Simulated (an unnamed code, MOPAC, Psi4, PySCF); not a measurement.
Noncovalent pair: H2S (SMILES S) (first 3 atoms) with H2S (SMILES S); geometry from B3LYP-D3(BJ)/def2-TZVP, rigid monomers moved along the line of their centres of mass till S1···H5 is 3.80 Å.
(charge 0, multiplicity 1):
```json
[
 {"atom": "S", "x (Å)": "-0.5316", "y (Å)": "-0.1702", "z (Å)": "-0.0467"},
 {"atom": "H", "x (Å)": "0.1357", "y (Å)": "0.9816", "z (Å)": "-0.2242"},
 {"atom": "H", "x (Å)": "0.5117", "y (Å)": "-0.9104", "z (Å)": "-0.4554"},
 {"atom": "S", "x (Å)": "1.4981", "y (Å)": "-0.5262", "z (Å)": "4.6567"},
 {"atom": "H", "x (Å)": "0.8443", "y (Å)": "-0.4345", "z (Å)": "3.4821"},
 {"atom": "H", "x (Å)": "0.4176", "y (Å)": "-1.0040", "z (Å)": "5.2938"}
]
```

Monomers are frozen at their geometry in the pair; levels with a basis set take the counterpoise correction. Rows marked so take none.

Correlated levels freeze the cores. Rows in 3-21G, 6-31G* carry no dispersion term and start afresh at each structure (6-31G* with six Cartesian d functions). The state that PM7 reach isn't checked; PM7 holds dispersion and hydrogen-bond terms.

Run with the unnamed code (Gaussian basis) for Hartree–Fock, density functionals and correlated methods; MOPAC for PM7 (differences of heats of formation); Psi4 for SAPT; PySCF for 3-21G rows, 6-31G* rows, the dispersion terms.

| level | interaction energy (kcal/mol) |
|---|---|
| PM7 | -0.83 |
| HF/3-21G (no counterpoise) | -0.78 |
| HF/6-31G* (no counterpoise) | -0.59 |
| HF/aug-cc-pV(T+d)Z | -0.48 |
| B3LYP/3-21G (no counterpoise) | ___ |
| B3LYP-D3(BJ)/def2-TZVPPD | -0.82 |
| wB97M-V/def2-TZVPPD | -0.78 |
| CCSD(T)/aug-cc-pV(T+d)Z | -0.81 |
| SAPT0/jun-cc-pV(D+d)Z | -0.78 |

### Question
Some entries are withheld; supply them.

### Answer

- B3LYP/3-21G (no counterpoise), interaction energy (kcal/mol): -0.88

The unnamed code is a first-principles code.
